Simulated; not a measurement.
Chalcopyrite ZnSnAs2, treated with PBE (PAW).

Run with plane-wave cutoff 500 eV, scalar-relativistic PAW data made under PBE.

Computed at the level's own relaxed cell.

Question: Estimate the volume per atom, lattice parameter a and lattice parameter c that the calculation returns.

Answer: 
- volume per atom = 26.26 Å³/atom
- lattice parameter a = 5.936 Å
- lattice parameter c = 11.924 Å

Spin–orbit coupling is not included.

Static lattice: no zero-point or thermal effects.
